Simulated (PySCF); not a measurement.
## Calibrating a computed vertical ionisation energy

Level of theory: ωB97X-D3(BJ)/ma-def2-TZVP single points in PySCF, grid level 2; every species was optimised with PBE0-D3(BJ)/ma-def2-SVP. ωB97X-D3(BJ) is ωB97X-V with D3(BJ) in place of VV10.

```csv
molecule,computed / eV,measured / eV
"3-bromothiophene, `Brc1ccsc1` (C4H3BrS)",8.97,8.97
"bromocyclopropane, `BrC1CC1` (C3H5Br)",10.01,9.93
"bromotrichloromethane, `ClC(Cl)(Cl)Br` (CBrCl3)",11.17,?
"dibromodifluoromethane, `FC(F)(Br)Br` (CBr2F2)",11.22,11.18
"methyl chloride, `CCl` (CH3Cl)",11.41,11.29
"tetrachloromethane, `ClC(Cl)(Cl)Cl` (CCl4)",11.74,11.69
"1-chloro-1,1-difluoroethane, `CC(F)(F)Cl` (C2H3ClF2)",12.13,12.50
```

Q: Fit a straight line to the complete rows and predict the measured value of bromotrichloromethane, `ClC(Cl)(Cl)Br` (CBrCl3).

A: measured = -0.616 + 1.058·computed (6 points, rms 0.15 eV, correlation 0.991). At 11.17 this gives 11.20 eV; the measured value is 10.91 eV, so the fit is off by 0.29.

Measured values: NIST Chemistry WebBook, evaluated or the median of agreeing entries.

(bromotrichloromethane) Run with `OMP_NUM_THREADS=1 python redox_run.py task.json out` on 1 thread of Arm Neoverse V2, a shared host. Structures, frequencies and single points: 17 min of wall time.
